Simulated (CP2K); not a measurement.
# C2H2O (oxirene): B3LYP/6-31G(d) (spherical functions)

Aim: the vertical singlet–triplet gap of C2H2O (oxirene) at B3LYP/6-31G* (spherical functions), from 2 runs. 

Program for the calculation: CP2K 2026.2.

2 further runs of the same task are left out: 2 set aside as unsound or not needed.

## 1. The system as given

The species is C2H2O (5 atoms), meant as a singlet with charge 0. SMILES: `C1=CO1`. Geometry: relaxed at PBE0-D4/def2-TZVP.

Bond lengths: C1–C2 1.260 Å, C1–O3 1.481 Å, C2–O3 1.480 Å, C1–H4 1.071 Å, C2–H5 1.071 Å. Angles: C1–C2–O3 64.8°, C2–C1–O3 64.8°, C1–O3–C2 50.4°, C1–C2–H5 162.0°, O3–C2–H5 133.2°, C2–C1–H4 162.0°, O3–C1–H4 133.2°.

## 2. A single-point energy at B3LYP/6-31G(d) (spherical functions)

calc.inp

```
&GLOBAL
  PROJECT_NAME calc
  RUN_TYPE ENERGY
  PRINT_LEVEL MEDIUM
&END
&FORCE_EVAL
  METHOD QUICKSTEP
  &DFT
    BASIS_SET_FILE_NAME ./6_31gs.basis
    POTENTIAL_FILE_NAME POTENTIAL
    CHARGE 0
    MULTIPLICITY 1
    &QS
      METHOD GAPW
      EPS_DEFAULT 1.0E-10
    &END
    &MGRID
      CUTOFF 280
      REL_CUTOFF 50
      NGRIDS 4
    &END
    &POISSON
      PERIODIC NONE
      POISSON_SOLVER MULTIPOLE
    &END
    &SCF
      SCF_GUESS ATOMIC
      EPS_SCF 1.0E-07
      MAX_SCF 100
      ADDED_MOS 5
      &DIAGONALIZATION
        ALGORITHM STANDARD
      &END
      &MIXING
        METHOD DIRECT_P_MIXING
        ALPHA 0.4
      &END
    &END
    &XC
      &XC_FUNCTIONAL
        &HYB_GGA_XC_B3LYP
        &END
      &END
      &HF
        FRACTION 0.2
        &SCREENING
          EPS_SCHWARZ 1.0E-10
          SCREEN_ON_INITIAL_P F
        &END
        &INTERACTION_POTENTIAL
          POTENTIAL_TYPE COULOMB
        &END
        &MEMORY
          MAX_MEMORY 1050
        &END
      &END
    &END
    &PRINT
      &MOMENTS
        PERIODIC F
        REFERENCE COM
        MAX_MOMENT 1
      &END
      &MO ON
        ENERGIES T
        OCCUPATION_NUMBERS T
        NDIGITS 6
        &EACH
          QS_SCF 0
        &END
        ADD_LAST NUMERIC
      &END
      &LOWDIN ON
      &END
      &HIRSHFELD OFF
      &END
      &MO_MOLDEN ON
        NDIGITS 8
      &END
    &END
  &END
  &SUBSYS
    &CELL
      ABC [angstrom] 9.6 9.2 8.2
      PERIODIC NONE
    &END
    &COORD
      UNIT bohr
      C     -1.0408989    -0.3401129    -0.5323170
      C      0.8702000     0.7820632     0.3368626
      O      0.7581203    -1.9624428     0.8674032
      H     -2.7952073    -0.7087418    -1.4734762
      H      2.2078237     2.2291965     0.8015084
    &END
    &TOPOLOGY
      &CENTER_COORDINATES
      &END
    &END
    &KIND C
      BASIS_SET 6-31Gs
      POTENTIAL ALL
      LEBEDEV_GRID 194
      RADIAL_GRID 100
    &END
    &KIND O
      BASIS_SET 6-31Gs
      POTENTIAL ALL
      LEBEDEV_GRID 194
      RADIAL_GRID 100
    &END
    &KIND H
      BASIS_SET 6-31Gs
      POTENTIAL ALL
      LEBEDEV_GRID 194
      RADIAL_GRID 100
    &END
  &END
&END
```

The run is started by

```sh
$ OMP_NUM_THREADS=1 cp2k.psmp -i calc.inp -o calc.out
```

The program printed:

```text
CP2K| version string:                                       CP2K version 2026.2
[...]
 GLOBAL| Method name                                                        CP2K
[...]
 GLOBAL| Run type                                                         ENERGY
[...]
 DFT| Spin restricted Kohn-Sham (RKS) calculation                            RKS
 DFT| Multiplicity                                                             1
[...]
 DFT| Charge                                                                   0
[...]
 FUNCTIONAL| HYB_GGA_XC_B3LYP:
[...]
 QS| Method:                                                                GAPW
[...]
 QS| Density cutoff [a.u.]:                                                140.0
[...]
 QS| Relative density cutoff [a.u.]:                                        25.0
[...]
                             - Atoms:                                          5
[...]
                             - Spherical basis functions:                     46
[...]
 Number of electrons:                                                         22
[...]
     1 P_Mix/Diag. 0.40E+00    1.8     0.46537615      -153.0632126296 -1.53E+02
[...]
    15 DIIS/Diag.  0.63E-07    0.9     0.00000002      -152.4616445380 -2.13E-12
  *** SCF run converged in    15 steps ***
[...]
  Overlap energy of the core charge distribution:               0.00002394112357
  Self energy of the core charge distribution:               -133.95656138370975
  Core Hamiltonian energy:                                    -20.15891900646863
  Hartree energy:                                              45.83029519552544
  Exchange-correlation energy:                                 -6.52951543732947
  Hartree-Fock Exchange energy:                                -3.84458075190012
[...]
                     Mulliken Population Analysis
 #  Atom  Element  Kind  Atomic population                           Net charge
       1     C        1          5.944021                              0.055979
       2     C        1          5.944074                              0.055926
       3     O        2          8.485341                             -0.485341
       4     H        3          0.813459                              0.186541
       5     H        3          0.813106                              0.186894
 # Total charge                             22.000000                  0.000000
[...]
  Dipole moment [Debye]
    X= -0.8211569E+00 Y=  0.2131473E+01 Z= -0.9448815E+00  Total=      2.4718971
 ENERGY| Total FORCE_EVAL ( QS ) energy [hartree]           -152.461644537966635
[...]
```

Run time: 15 s. Hardware: 1 thread of Arm Neoverse V1, shared host; peak memory 0.47 GiB.

## 3. The triplet at the same level

molecule.xyz

```xyz
5

C     -0.550820    -0.179980    -0.281690
C      0.460490     0.413850     0.178260
O      0.401180    -1.038480     0.459010
H     -1.479160    -0.375050    -0.779730
H      1.168330     1.179640     0.424140
```

run.inp

```
&global
  project_name run
  run_type ENERGY
  print_level MEDIUM
&end global

&force_eval
  method Quickstep
  &dft
    basis_set_file_name ./6_31gs.basis
    potential_file_name POTENTIAL
    charge 0
    multiplicity 3
    lsd T
    &qs
      method GAPW
      eps_default 1.0E-10
    &end qs
    &mgrid
      cutoff 280
      rel_cutoff 50
      ngrids 4
    &end mgrid
    &poisson
      periodic NONE
      poisson_solver MULTIPOLE
    &end poisson
    &scf
      scf_guess ATOMIC
      eps_scf 1.0E-07
      max_scf 100
      added_mos 3
      &diagonalization
        algorithm STANDARD
      &end diagonalization
      &mixing
        method DIRECT_P_MIXING
        alpha 0.4
      &end mixing
    &end scf
    &xc
      &xc_functional
        &hyb_gga_xc_b3lyp
        &end hyb_gga_xc_b3lyp
      &end xc_functional
      &hf
        fraction 0.2
        &screening
          eps_schwarz 1.0E-10
          screen_on_initial_p F
        &end screening
        &interaction_potential
          potential_type COULOMB
        &end interaction_potential
        &memory
          max_memory 1050
        &end memory
      &end hf
    &end xc
    &print
      &moments
        periodic F
        reference COM
        max_moment 1
      &end moments
      &mo ON
        energies T
        occupation_numbers T
        ndigits 6
        &each
          qs_scf 0
        &end each
        add_last NUMERIC
      &end mo
      &lowdin ON
      &end lowdin
      &hirshfeld OFF
      &end hirshfeld
    &end print
  &end dft
  # structure
  &subsys
    # box in angstrom
    &cell
      abc [angstrom] 9.6 9.2 8.2
      periodic NONE
    &end cell
    &topology
      coord_file_name molecule.xyz
      coord_file_format XYZ
      &center_coordinates
      &end center_coordinates
    &end topology
    &kind C
      basis_set 6-31Gs
      potential ALL
      lebedev_grid 194
      radial_grid 100
    &end kind
    &kind O
      basis_set 6-31Gs
      potential ALL
      lebedev_grid 194
      radial_grid 100
    &end kind
    &kind H
      basis_set 6-31Gs
      potential ALL
      lebedev_grid 194
      radial_grid 100
    &end kind
  &end subsys
&end force_eval
```

The run is started by

```sh
$ OMP_NUM_THREADS=1 cp2k.psmp -i run.inp -o run.out
```

The program printed:

```text
CP2K| version string:                                       CP2K version 2026.2
[...]
 GLOBAL| Method name                                                        CP2K
[...]
 GLOBAL| Run type                                                         ENERGY
[...]
 DFT| Spin unrestricted (spin-polarized) Kohn-Sham calculation               UKS
 DFT| Multiplicity                                                             3
[...]
 DFT| Charge                                                                   0
[...]
 FUNCTIONAL| HYB_GGA_XC_B3LYP:
[...]
 QS| Method:                                                                GAPW
[...]
 QS| Density cutoff [a.u.]:                                                140.0
[...]
 QS| Relative density cutoff [a.u.]:                                        25.0
[...]
                             - Atoms:                                          5
[...]
                             - Spherical basis functions:                     46
[...]
 Number of electrons:                                                         12
[...]
     1 P_Mix/Diag. 0.40E+00    2.5     0.26521994      -153.1163967676 -1.53E+02
[...]
    18 DIIS/Diag.  0.11E-06    1.6     0.00000005      -152.3684038530 -1.31E-12
  *** SCF run converged in    18 steps ***
[...]
  Overlap energy of the core charge distribution:               0.00002394112462
  Self energy of the core charge distribution:               -133.95656138370975
  Core Hamiltonian energy:                                    -20.07645567301121
  Hartree energy:                                              45.81386207352181
  Exchange-correlation energy:                                 -6.52614815026699
  Hartree-Fock Exchange energy:                                -3.84801585417779
[...]
  Ideal and single determinant S**2 :                    2.000000       2.006631
[...]
                     Mulliken Population Analysis
 #  Atom  Element  Kind  Atomic population (alpha,beta) Net charge  Spin moment
       1     C        1         3.434636     2.579733    -0.014370     0.854903
       2     C        1         3.434543     2.579730    -0.014273     0.854812
       3     O        2         4.366297     3.969212    -0.335509     0.397084
       4     H        3         0.382251     0.435653     0.182096    -0.053402
       5     H        3         0.382273     0.435671     0.182056    -0.053398
 # Total charge and spin       12.000000    10.000000     0.000000     2.000000
[...]
  Dipole moment [Debye]
    X= -0.4976537E+00 Y=  0.1289926E+01 Z= -0.5717357E+00  Total=      1.4961452
 ENERGY| Total FORCE_EVAL ( QS ) energy [hartree]           -152.368403852986404
[...]
```

It took 31 s on 1 thread of Arm Neoverse V1, shared host; peak memory 0.57 GiB.

## 4. What came out

Level: B3LYP/6-31G* (spherical functions).

| quantity | value |
| --- | --- |
| singlet: total energy | -152.46164 Eh |
| singlet: dipole moment | 2.47 D |
| singlet: HOMO energy | -5.02 eV |
| singlet: LUMO energy | -0.03 eV |
| singlet: HOMO–LUMO gap | 4.99 eV |
| triplet: total energy | -152.36840 Eh |
| triplet: dipole moment | 1.50 D |
| triplet: HOMO energy (highest over α and β) | -2.77 eV |
| triplet: LUMO energy (lowest over α and β) | -2.71 eV |
| triplet: ⟨S²⟩ | 2.007 |
| vertical energy of the triplet above the singlet | 2.537 eV |

What this shows: At this shape the triplet lies 2.54 eV (245 kJ/mol) above the singlet.
